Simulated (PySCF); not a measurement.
# Polarisability of `C=[N+](C)C`

Species: C₃H₈N (charge +1).
Cartesian coordinates in Å at the GFN2-xTB, normal-mode sample at 300 K level; atoms count from 1:
```xyz
12
C3H8N angstrom
C     -0.2601    1.1336    0.8647
N     -0.0272    0.1617    0.1423
C      1.2816   -0.2484   -0.1443
C     -1.1122   -0.5924   -0.5350
H     -1.2742    1.4518    1.1359
H      0.6593    1.7119    1.1428
H      1.4476    0.0086   -1.1987
H      1.9729    0.2401    0.5482
H      1.4500   -1.3460   -0.0442
H     -0.8042   -0.8958   -1.6132
H     -2.0065   -0.0196   -0.4030
H     -1.2499   -1.5942    0.1202
```

Level: CAM-B3LYP/def2-SVPD (PySCF), static field, nuclei fixed, core orbitals frozen in the response. The polarisability tensor in these axes (au):

```
x   42.20 -0.44 -0.73
y   -0.44 44.02  8.17
z   -0.73  8.17 38.62
```

Question: What are the eigenvalues, a third of the trace, and Δα (Δα² = ½Σ(αi − αj)² over the three pairs)?

Answer: Principal values 32.71, 42.13 and 50.00 au; mean 41.61 au = 6.17 Å³ = 6.86 × 10⁻⁴⁰ C²·m²/J; Δα = 15.00 au (36 % of the mean).

Question: Give the eigenvalues of the traceless quadrupole moment Θ = ½Σq(3rr − r²1), origin at the centre of nuclear charge.

Answer: -7.28, 2.57, 4.71 D·Å. The values depend on the origin, since the species is charged. The electronic extent ⟨r²⟩ about the same centre is 285 bohr², a root-mean-square distance of 1.58 Å for the 32 electrons.

Question: In TDDFT the mean static polarisability is Σ f/ω² over all singlet excitations (ω in hartree). How much of it do the 5 lowest give? Their energies (eV) and oscillator strengths: 7.33, 0.1645; 8.10, 0.1055; 8.14, 0.0086; 8.62, 0.0659; 9.13, 0.0065.

Answer: They add up to 4.27 au, 10.3 % of the 41.61 au; the largest single term is 2.27 au, from the state at 7.33 eV. Terms in order: 2.27, 1.19, 0.10, 0.66, 0.06 au. Higher excitations give the rest. The strengths listed sum to 0.351.

Question: What depolarisation ratio follows for Rayleigh scattering of linearly polarised light, taking the static tensor?

Answer: ρ = 3Δα²/(45ᾱ² + 4Δα²) = 674.7/(77926 + 899.6) = 0.00856.

This is a thermally displaced structure (GFN2-xTB, normal-mode sample at 300 K), isolated molecule.

Run time: the TDDFT CAM-B3LYP/def2-SVPD run behind this (12 atoms in its input) took 13 s (wall time) on one thread (processor not recorded).
